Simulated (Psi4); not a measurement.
**NO2F (nitryl fluoride) at HSE06/cc-pVTZ**

What is the vertical ionisation energy of NO2F (nitryl fluoride) at HSE06/cc-pVTZ? 

The calculation is run with Psi4 1.11.

2 further runs of the same task are left out: 2 set aside as unsound or not needed.

### Step 1. The structure to begin with

NO2F: 4 atoms, total charge 0, spin state singlet. As SMILES, `O=[N+]([O-])F`. The shape is that of a PBE0-D4/def2-TZVP optimisation.

Bond lengths: O1–N2 1.170 Å, N2–O3 1.170 Å, N2–F4 1.442 Å. Angles: O1–N2–O3 135.6°, O1–N2–F4 112.2°, O3–N2–F4 112.2°.

### Step 2. The energy at HSE06/cc-pVTZ

The input, fno2.xyz:

```xyz
4
FNO2
O      0.188290     0.469930     1.120250
N      0.079720    -0.071800     0.089140
O      0.476580    -1.068680    -0.376880
F     -0.744590     0.670550    -0.832510
```

The input, run.py:

```python
import psi4

psi4.set_memory('2200 MB')
psi4.set_num_threads(1)
psi4.set_output_file('output.dat', False)

with open('fno2.xyz') as f:
    atoms = ''.join(f.readlines()[2:])
mol = psi4.geometry('0 1\n' + atoms + 'symmetry c1')

psi4.set_options({
    'puream': True,
    'e_convergence': 1e-09,
    'd_convergence': 1e-08,
    'scf_type': 'pk',
    'dft_radial_points': 99,
    'dft_spherical_points': 590,
})

energy_value, wavefunction = psi4.energy("hse06/cc-pVTZ", return_wfn=True)
psi4.oeprop(wavefunction, "LOWDIN_CHARGES", "WIBERG_LOWDIN_INDICES", "QUADRUPOLE", title="HSE06")
print('E =', round(energy_value, 9))
```

Launch:

```
$ python run.py
```

output.dat:

```text
[...]
  Running in c1 symmetry.
[...]
  Nuclear repulsion =  124.476506262533732
[...]
  Multiplicity = 1
[...]
  Nalpha       = 16
  Nbeta        = 16
[...]
    Number of basis functions: 120
[...]
   @RKS iter   1:  -304.58453901069686    4.45195e-02   5.87663e-03 ADIIS/DIIS
[...]
   @RKS iter  11:  -304.73301859622632   -3.20597e-11   9.73479e-09 DIIS
[...]
    Orbital Energies [Eh]
    ---------------------
    Doubly Occupied:
       1A    -24.806485     2A    -19.307042     3A    -19.307028
       4A    -14.721423     5A     -1.380991     6A     -1.223515
       7A     -1.192091     8A     -0.722495     9A     -0.636797
      10A     -0.634812    11A     -0.596179    12A     -0.465904
      13A     -0.447136    14A     -0.407617    15A     -0.390900
      16A     -0.364699
[...]
  @RKS Final Energy:  -304.73301859622632
   => Energetics <=
    Nuclear Repulsion Energy =            124.4765062625337322
    One-Electron Energy =                -666.2188261766433470
    Two-Electron Energy =                 263.4211910493248183
    DFT Exchange-Correlation Energy =     -26.4118897314414873
    Empirical Dispersion Energy =           0.0000000000000000
    VV10 Nonlocal Energy =                  0.0000000000000000
    Total Energy =                       -304.7330185962263158
[...]
 Multipole Moments:
 ------------------------------------------------------------------------------------
     Multipole            Electronic (a.u.)      Nuclear  (a.u.)        Total (a.u.)
 ------------------------------------------------------------------------------------
 L = 1.  Multiply by 2.5417464519 to convert [e a0] to [Debye]
 Dipole X            :         -0.6065285            0.6708565            0.0643280
 Dipole Y            :          0.5462074           -0.6041481           -0.0579407
 Dipole Z            :         -0.6781419            0.7500699            0.0719280
 Magnitude           :                                                    0.1125561
 L = 2.  Multiply by 1.3450342976 to convert [e a0^2] to [Debye ang]
 Quadrupole XX       :        -40.2715112           25.4173135          -14.8541977
 Quadrupole XY       :         28.9667021          -28.1567101            0.8099920
[...]
```

The script printed:

```text
E = -304.733018596
```

Wall time 56 s (1 thread of AMD EPYC 7R43 (Zen 3), shared host); peak memory 0.96 GiB.

### Step 3. The doublet cation: energy and gradient at UHSE06/cc-pVTZ

The input, input.json:

```json
{
  "schema_name": "qcschema_input",
  "schema_version": 1,
  "molecule": {
    "schema_name": "qcschema_molecule",
    "schema_version": 2,
    "symbols": ["O", "N", "O", "F"],
    "geometry": [0.35581653, 0.888039, 2.11696569, 0.15064897, -0.13568234, 0.16845019, 0.90060568, -2.01951251, -0.71219998, -1.40707118, 1.26715585, -1.5732159],
    "molecular_charge": 1,
    "molecular_multiplicity": 2,
    "fix_symmetry": "c1"
  },
  "driver": "gradient",
  "model": {
    "method": "hse06",
    "basis": "cc-pVTZ"
  },
  "keywords": {
    "reference": "uks",
    "puream": true,
    "e_convergence": 1e-09,
    "d_convergence": 1e-08,
    "scf_type": "pk",
    "dft_radial_points": 99,
    "dft_spherical_points": 590,
    "maxiter": 100
  }
}
```

Launch:

```
$ psi4 --qcschema input.json -n 1 --memory 2200MB
```

stdout:

```text
[...]
  Running in c1 symmetry.
[...]
  Nuclear repulsion =  124.476506328331524
[...]
  Multiplicity = 2
[...]
  Nalpha       = 16
  Nbeta        = 15
[...]
    Number of basis functions: 120
[...]
   @UKS iter   1:  -304.13603954278483    4.93019e-01   4.52496e-03 ADIIS/DIIS
[...]
   @UKS iter  16:  -304.24176298981297    3.62661e-11   5.30186e-09 DIIS
[...]
   @S^2 Observed:                7.691601037E-01
[...]
    Orbital Energies [Eh]
    ---------------------
    Alpha Occupied:
       1A    -25.150690     2A    -19.719735     3A    -19.719721
       4A    -15.067556     5A     -1.742940     6A     -1.573944
       7A     -1.556956     8A     -1.063172     9A     -0.997137
      10A     -0.976763    11A     -0.954343    12A     -0.816301
      13A     -0.773393    14A     -0.762796    15A     -0.753926
      16A     -0.752372
    Alpha Virtual:
      17A     -0.448588    18A     -0.363255    19A     -0.142275
      20A      0.036348    21A      0.067974    22A      0.116205
      23A      0.131632    24A      0.144463    25A      0.252597
[...]
  @UKS Final Energy:  -304.24176298981297
   => Energetics <=
    Nuclear Repulsion Energy =            124.4765063283315243
    One-Electron Energy =                -655.0014021382278315
    Two-Electron Energy =                 252.3223771409437290
    DFT Exchange-Correlation Energy =     -26.0392443208603908
    Empirical Dispersion Energy =           0.0000000000000000
    VV10 Nonlocal Energy =                  0.0000000000000000
    Total Energy =                       -304.2417629898129690
[...]
 Multipole Moments:
 ------------------------------------------------------------------------------------
     Multipole            Electronic (a.u.)      Nuclear  (a.u.)        Total (a.u.)
 ------------------------------------------------------------------------------------
 L = 1.  Multiply by 2.5417464519 to convert [e a0] to [Debye]
 Dipole X            :         -0.3768965            0.6708565            0.2939601
 Dipole Y            :          0.3394180           -0.6041481           -0.2647301
 Dipole Z            :         -0.4213863            0.7500699            0.3286836
 Magnitude           :                                                    0.5143224
[...]
  -Total Gradient:
     Atom            X                  Y                   Z
    ------   -----------------  -----------------  -----------------
       1       -0.010284803221     0.008609646839    -0.012430429029
       2        0.044015467152    -0.039641183981     0.049218209548
       3       -0.010579708055     0.010181927633    -0.010901269991
       4       -0.023159903083     0.020857665694    -0.025896516372
[...]
```

The result, in JSON:

```text
{
 "driver": "gradient",
 "model": {
  "method": "hse06",
  "basis": "cc-pVTZ"
 },
 "success": true,
 "return_result": [-0.010284803220847391, 0.008609646838657892, -0.012430429028904122, 0.044015467152333274, -0.039641183981276765, 0.04921820954831782, -0.010579708054869297, 0.010181927633314491, -0.01090126999068361, -0.023159903082562466, 0.02085766569367714, -0.025896516371721245],
 "properties": {
  "calcinfo_nbasis": 120,
  "calcinfo_nmo": 120,
  "calcinfo_nalpha": 16,
  "calcinfo_nbeta": 15,
  "calcinfo_natom": 4,
  "nuclear_repulsion_energy": 124.47650632833152,
  "return_energy": -304.24176298981297,
  "return_gradient": [-0.010284803220847391, 0.008609646838657892, -0.012430429028904122, 0.044015467152333274, -0.039641183981276765, 0.04921820954831782, -0.010579708054869297, 0.010181927633314491, -0.01090126999068361, -0.023159903082562466, 0.02085766569367714, -0.025896516371721245],
  "scf_one_electron_energy": -655.0014021382278,
  "scf_two_electron_energy": 252.32237714094373,
  "scf_xc_energy": -26.03924432086039,
  "scf_dipole_moment": [0.2939600643342148, -0.26473014965013925, 0.32868360015683395],
  "scf_total_energy": -304.24176298981297,
  "scf_total_gradient": [-0.010284803220847391, 0.008609646838657892, -0.012430429028904122, 0.044015467152333274, -0.039641183981276765, 0.04921820954831782, -0.010579708054869297, 0.010181927633314491, -0.01090126999068361, -0.023159903082562466, 0.02085766569367714, -0.025896516371721245],
  "scf_iterations": 16
 }
}
```

It took 2.3 min on 1 thread of AMD EPYC 7R43 (Zen 3), shared host; peak memory 0.96 GiB.

### Step 4. Results

At HSE06/cc-pVTZ:

| quantity | value |
| --- | --- |
| singlet NO2F: total energy | -304.73302 Eh |
| singlet NO2F: dipole moment | 0.29 D |
| singlet NO2F: HOMO energy | -9.92 eV |
| singlet NO2F: LUMO energy | -2.83 eV |
| singlet NO2F: HOMO–LUMO gap | 7.09 eV |
| doublet cation: total energy | -304.24176 Eh |
| doublet cation: HOMO energy (highest over α and β) | -19.35 eV |
| doublet cation: LUMO energy (lowest over α and β) | -16.80 eV |
| doublet cation: ⟨S²⟩ | 0.769 |
| doublet cation: largest force on an atom | 3.960 eV/Å |
| vertical ionisation energy (to the doublet cation) | 13.368 eV |

In words: The vertical ionisation energy comes to 13.37 eV (308 kcal/mol). −ε(HOMO) before ionisation, 9.92 eV, is 3.44 eV below this ionisation energy.
